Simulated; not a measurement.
Input file:

```yaml
crystal:
  periodic: [false, false, false]
  atoms:
    - {symbol: Si, position_ang: [0.000000, 0.000000, 0.529889]}
    - {symbol: C, position_ang: [0.000000, 0.000000, -1.168891]}
    - {symbol: H, position_ang: [0.000000, 1.244456, 1.327628]}
    - {symbol: H, position_ang: [0.000000, -1.244456, 1.327628]}
    - {symbol: H, position_ang: [0.000000, 0.917470, -1.745809]}
    - {symbol: H, position_ang: [0.000000, -0.917470, -1.745809]}
basis:
  gaussian: {orbitals: STO-3G}
correlation: {active_space: {window: {electrons: 4, orbitals: 2}, states: [{multiplicity: 1, weights: [1, 1, 0.5, 1]}], root: 1}}
scf: {lower_state_search: light}
```

```sh
$ dft run in.yaml --threads 1 --pin off --events-out ev --progress --plain --max-ram 2393MiB
```

Log:

```
307 factors; integrals over basis functions are off by at most 2.6e-8 eV
mean field evaluation 1: about -8848.8202 eV, gradient 1.5e1 eV
mean field evaluation 2: about -8848.8346 eV, gradient 1.5e1 eV
mean field evaluation 4: about -8849.6586 eV, gradient 1.2e0 eV
mean field evaluation 8: about -8849.6681 eV, gradient 1.4e-2 eV
mean field -8849.66813376 eV, -325.2193053953 hartree, gradient 4.7e-7 eV, S^2 0.000000; 0 other end points of the search recorded, 0 dependent functions left out
reference -8849.66813376 eV, -325.2193053953 hartree; 12, 12 occupied and 6, 6 virtual orbitals, 307 factors
Error: 4 states are sought, and the space of determinants holds 1 states of this symmetry and spin
```

The run gave no result to rely on (stopped by an error).

Ran on 1 thread of Arm Neoverse V1, shared host: 0.12 s wall, 0.18 GiB peak host memory.
